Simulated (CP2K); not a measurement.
# CH4FSi (SMILES [CH2][SiH2]F): UB97-2-D3(0)/STO-3G (ngrids 4)

Aim: the energy change on altering one bond length of CH4FSi at UB97-2-D3(0)/STO-3G (ngrids 4), from 2 runs. 

Program for the calculation: CP2K 2026.2.

2 further runs of the same task are left out: 2 set aside as unsound or not needed. Runs told in other sessions of the task aren't counted.

**1. The system as given**

CH4FSi has 7 atoms, charge 0, and is taken as a doublet. SMILES: `[CH2][SiH2]F`. The shape is that of a PBE0-D4/def2-TZVP optimisation. This is one conformer, not always the lowest.

Bond lengths: C1–Si2 1.828 Å, Si2–F3 1.601 Å, C1–H4 1.085 Å, C1–H5 1.086 Å, Si2–H6 1.486 Å, Si2–H7 1.486 Å. Angles: C1–Si2–F3 109.0°, C1–Si2–H6 111.6°, C1–Si2–H7 111.7°, F3–Si2–H6 107.8°, F3–Si2–H7 107.6°, Si2–C1–H4 122.6°, Si2–C1–H5 122.3°, H6–Si2–H7 109.0°, H4–C1–H5 115.1°.

**2. A single-point energy at UB97-2-D3(0)/STO-3G (ngrids 4)**

molecule.xyz reads:

```xyz
7

C     -0.871900     0.281100    -0.615800
Si     0.588600    -0.157300     0.392500
F      0.652600    -1.749500     0.550500
H     -1.536000    -0.466000    -1.038500
H     -1.136000     1.310700    -0.837900
H      0.509900     0.430600     1.755300
H      1.854000     0.282500    -0.251700
```

job.inp reads:

```
&GLOBAL
   PROJECT_NAME job
   RUN_TYPE ENERGY
   PRINT_LEVEL MEDIUM
&END GLOBAL

&FORCE_EVAL
   METHOD QS
   &DFT
      BASIS_SET_FILE_NAME ./sto_3g.basis
      POTENTIAL_FILE_NAME POTENTIAL
      MULTIPLICITY 2
      LSD T
      &QS
         METHOD GAPW
         EPS_DEFAULT 1.0E-10
      &END QS
      &MGRID
         CUTOFF 220
         REL_CUTOFF 60
         NGRIDS 4
      &END MGRID
      &POISSON
         PERIODIC NONE
         POISSON_SOLVER MULTIPOLE
      &END POISSON
      &SCF
         SCF_GUESS ATOMIC
         EPS_SCF 5.0E-07
         MAX_SCF 60
         ADDED_MOS 3
         &DIAGONALIZATION
            ALGORITHM STANDARD
         &END DIAGONALIZATION
         &MIXING
            METHOD DIRECT_P_MIXING
            ALPHA 0.4
         &END MIXING
      &END SCF
      &XC
         &XC_FUNCTIONAL
            &HYB_GGA_XC_B97_2
            &END HYB_GGA_XC_B97_2
         &END XC_FUNCTIONAL
         &HF
            FRACTION 0.21
            &SCREENING
               EPS_SCHWARZ 1.0E-09
            &END SCREENING
            &MEMORY
               MAX_MEMORY 1050
            &END MEMORY
         &END HF
         &VDW_POTENTIAL
            POTENTIAL_TYPE PAIR_POTENTIAL
            &PAIR_POTENTIAL
               TYPE DFTD3
               PARAMETER_FILE_NAME dftd3.dat
               REFERENCE_FUNCTIONAL B97-2
               R_CUTOFF 15
            &END PAIR_POTENTIAL
         &END VDW_POTENTIAL
      &END XC
      &PRINT
         &MOMENTS
            PERIODIC F
            REFERENCE COM
            MAX_MOMENT 1
         &END MOMENTS
         &MO ON
            ENERGIES T
            OCCUPATION_NUMBERS T
            NDIGITS 6
            &EACH
               QS_SCF 0
            &END EACH
            ADD_LAST NUMERIC
         &END MO
         &HIRSHFELD OFF
         &END HIRSHFELD
      &END PRINT
   &END DFT
   &SUBSYS
      &CELL
         ABC 10.4 10.1 9.8
         PERIODIC NONE
      &END CELL
      &TOPOLOGY
         COORD_FILE_NAME molecule.xyz
         COORD_FILE_FORMAT XYZ
         &CENTER_COORDINATES
         &END CENTER_COORDINATES
      &END TOPOLOGY
      &KIND C
         BASIS_SET STO-3G
         POTENTIAL ALL
      &END KIND
      &KIND Si
         BASIS_SET STO-3G
         POTENTIAL ALL
      &END KIND
      &KIND F
         BASIS_SET STO-3G
         POTENTIAL ALL
      &END KIND
      &KIND H
         BASIS_SET STO-3G
         POTENTIAL ALL
      &END KIND
   &END SUBSYS
&END FORCE_EVAL
```

Started as:

```bash
$ OMP_NUM_THREADS=1 cp2k.psmp job.inp > job.out
```

The log of the run (excerpt; [...] marks lines left out):

```text
CP2K| version string:                                       CP2K version 2026.2
[...]
 GLOBAL| Method name                                                        CP2K
[...]
 GLOBAL| Run type                                                         ENERGY
[...]
 DFT| Spin unrestricted (spin-polarized) Kohn-Sham calculation               UKS
 DFT| Multiplicity                                                             2
[...]
 DFT| Charge                                                                   0
[...]
 FUNCTIONAL| HYB_GGA_XC_B97_2:
[...]
 QS| Method:                                                                GAPW
[...]
 QS| Density cutoff [a.u.]:                                                110.0
[...]
 QS| Relative density cutoff [a.u.]:                                        30.0
[...]
                             - Atoms:                                          7
[...]
                             - Spherical basis functions:                     23
[...]
 Number of electrons:                                                         17
[...]
     1 P_Mix/Diag. 0.40E+00    1.2     0.71532901      -423.9928127978 -4.24E+02
[...]
    14 DIIS/Diag.  0.32E-06    0.7     0.00000041      -424.5324525239 -2.67E-12
  *** SCF run converged in    14 steps ***
[...]
  Overlap energy of the core charge distribution:               0.00000207745536
  Self energy of the core charge distribution:               -264.97843938405452
  Core Hamiltonian energy:                                   -165.35228260387674
  Hartree energy:                                              61.24805248988402
  Exchange-correlation energy:                                 -8.66518158167770
  Hartree-Fock Exchange energy:                                -7.85343009451636
  Dispersion energy:                                           -0.00325761440162
[...]
  Ideal and single determinant S**2 :                    0.750000       0.755420
[...]
                     Mulliken Population Analysis
 #  Atom  Element  Kind  Atomic population (alpha,beta) Net charge  Spin moment
       1     C        1         3.723905     2.605266    -0.329170     1.118639
       2     Si       2         6.592959     6.664169     0.742872    -0.071210
       3     F        3         4.631100     4.633202    -0.264302    -0.002102
       4     H        4         0.441621     0.492592     0.065786    -0.050971
       5     H        4         0.443175     0.493926     0.062900    -0.050751
       6     H        4         0.583169     0.555837    -0.139005     0.027332
       7     H        4         0.584071     0.555009    -0.139080     0.029062
 # Total charge and spin       17.000000    16.000000     0.000000     1.000000
[...]
  Dipole moment [Debye]
    X= -0.1742212E+00 Y=  0.6971627E+00 Z= -0.1682838E+00  Total=      0.7380436
 ENERGY| Total FORCE_EVAL ( QS ) energy [hartree]           -424.532452523925997
[...]
```

Run time: 12 s. Hardware: 1 thread of Intel Xeon 6975P-C (Granite Rapids), shared host; peak memory 0.61 GiB.

**3. The distorted shape**

molecule.xyz reads:

```xyz
7

C     -0.607794    -0.748522    -0.393695
Si     0.852706    -1.186922     0.614605
F      0.916706    -2.779122     0.772605
H     -1.271894    -1.495622    -0.816395
H     -1.136000     1.310700    -0.837900
H      0.774006    -0.599022     1.977405
H      2.118106    -0.747122    -0.029595
```

molecule.inp reads:

```
&GLOBAL
  PROJECT molecule
  RUN_TYPE ENERGY
  PRINT_LEVEL MEDIUM
&END

&FORCE_EVAL
  METHOD Quickstep
  &DFT
    BASIS_SET_FILE_NAME ./sto_3g.basis
    POTENTIAL_FILE_NAME POTENTIAL
    CHARGE 0
    MULTIPLICITY 2
    UKS T
    &QS
      METHOD GAPW
      EPS_DEFAULT 1.0E-10
    &END
    &MGRID
      CUTOFF 220
      REL_CUTOFF 60
      NGRIDS 4
    &END
    &POISSON
      PERIODIC NONE
      POISSON_SOLVER MULTIPOLE
    &END
    &SCF
      SCF_GUESS ATOMIC
      EPS_SCF 5.0E-07
      MAX_SCF 60
      ADDED_MOS 3
      &DIAGONALIZATION
        ALGORITHM STANDARD
      &END
      &MIXING
        METHOD DIRECT_P_MIXING
        ALPHA 0.4
      &END
    &END
    &XC
      &XC_FUNCTIONAL
        &HYB_GGA_XC_B97_2
        &END
      &END
      &HF
        FRACTION 0.21
        &SCREENING
          EPS_SCHWARZ 1.0E-09
          SCREEN_ON_INITIAL_P F
        &END
        &INTERACTION_POTENTIAL
          POTENTIAL_TYPE COULOMB
        &END
        &MEMORY
          MAX_MEMORY 1050
        &END
      &END
      &VDW_POTENTIAL
        POTENTIAL_TYPE PAIR_POTENTIAL
        &PAIR_POTENTIAL
          TYPE DFTD3
          PARAMETER_FILE_NAME dftd3.dat
          REFERENCE_FUNCTIONAL B97-2
          R_CUTOFF 15
        &END
      &END
    &END
    &PRINT
      &MOMENTS
        PERIODIC F
        REFERENCE COM
        MAX_MOMENT 1
      &END
      &MO ON
        ENERGIES T
        OCCUPATION_NUMBERS T
        NDIGITS 6
        &EACH
          QS_SCF 0
        &END
        ADD_LAST NUMERIC
      &END
      &HIRSHFELD OFF
      &END
    &END
  &END
  &SUBSYS
    &CELL
      ABC [angstrom] 10.4 11.1 9.8
      PERIODIC NONE
    &END
    &TOPOLOGY
      COORD_FILE_NAME molecule.xyz
      COORD_FILE_FORMAT XYZ
      &CENTER_COORDINATES
      &END
    &END
    &KIND C
      BASIS_SET STO-3G
      POTENTIAL ALL
    &END
    &KIND Si
      BASIS_SET STO-3G
      POTENTIAL ALL
    &END
    &KIND F
      BASIS_SET STO-3G
      POTENTIAL ALL
    &END
    &KIND H
      BASIS_SET STO-3G
      POTENTIAL ALL
    &END
  &END
&END
```

Started as:

```bash
$ OMP_NUM_THREADS=1 cp2k.psmp -i molecule.inp > molecule.out 2>&1
```

The log of the run (excerpt; [...] marks lines left out):

```text
CP2K| version string:                                       CP2K version 2026.2
[...]
 GLOBAL| Method name                                                        CP2K
[...]
 GLOBAL| Run type                                                         ENERGY
[...]
 DFT| Spin unrestricted (spin-polarized) Kohn-Sham calculation               UKS
 DFT| Multiplicity                                                             2
[...]
 DFT| Charge                                                                   0
[...]
 FUNCTIONAL| HYB_GGA_XC_B97_2:
[...]
 QS| Method:                                                                GAPW
[...]
 QS| Density cutoff [a.u.]:                                                110.0
[...]
 QS| Relative density cutoff [a.u.]:                                        30.0
[...]
                             - Atoms:                                          7
[...]
                             - Spherical basis functions:                     23
[...]
 Number of electrons:                                                         17
[...]
     1 P_Mix/Diag. 0.40E+00    1.2     0.71420492      -423.7945485561 -4.24E+02
[...]
    30 DIIS/Diag.  0.19E-05    0.7     0.00000032      -424.3128452804 -3.64E-12
  *** SCF run converged in    30 steps ***
[...]
  Overlap energy of the core charge distribution:               0.00000110157250
  Self energy of the core charge distribution:               -264.97843938405452
  Core Hamiltonian energy:                                   -165.38776158648264
  Hartree energy:                                              61.38340340066934
  Exchange-correlation energy:                                 -8.57079988282786
  Hartree-Fock Exchange energy:                                -7.81577055029491
  Dispersion energy:                                           -0.00402087345119
[...]
  Ideal and single determinant S**2 :                    0.750000       0.870828
[...]
  Dipole moment [Debye]
    X=  0.1692535E+00 Y= -0.1287485E+00 Z=  0.1012433E+00  Total=      0.2355274
 ENERGY| Total FORCE_EVAL ( QS ) energy [hartree]           -424.312845280368151
[...]
```

Wall time 24 s (1 thread of Intel Xeon 6975P-C (Granite Rapids), shared host); peak memory 0.63 GiB.

**4. Results**

At UB97-2-D3(0)/STO-3G (ngrids 4):

| quantity | value |
| --- | --- |
| first shape: total energy | -424.53245 Eh |
| first shape: dipole moment | 0.74 D |
| first shape: HOMO energy (highest over α and β) | -4.25 eV |
| first shape: LUMO energy (lowest over α and β) | 1.48 eV |
| first shape: dispersion energy | -8.55 kJ/mol |
| first shape: ⟨S²⟩ | 0.755 |
| distorted shape: total energy | -424.31285 Eh |
| distorted shape: dipole moment | 0.24 D |
| distorted shape: HOMO energy (highest over α and β) | -3.96 eV |
| distorted shape: LUMO energy (lowest over α and β) | -0.16 eV |
| distorted shape: dispersion energy | -10.56 kJ/mol |
| distorted shape: ⟨S²⟩ | 0.871 |
| energy change with the C1–H5 bond stretched from 1.086 to 2.172 Å | 5.976 eV |

What this shows: With the C1–H5 bond stretched from 1.086 to 2.172 Å the energy rises by 5.98 eV (577 kJ/mol). The first shape isn't relaxed at this level, so the change isn't measured from a minimum. The minimal basis adds a large error of its own. ⟨S²⟩ (distorted shape) is 0.87 where a pure doublet has 0.75: the reference is spin-contaminated.
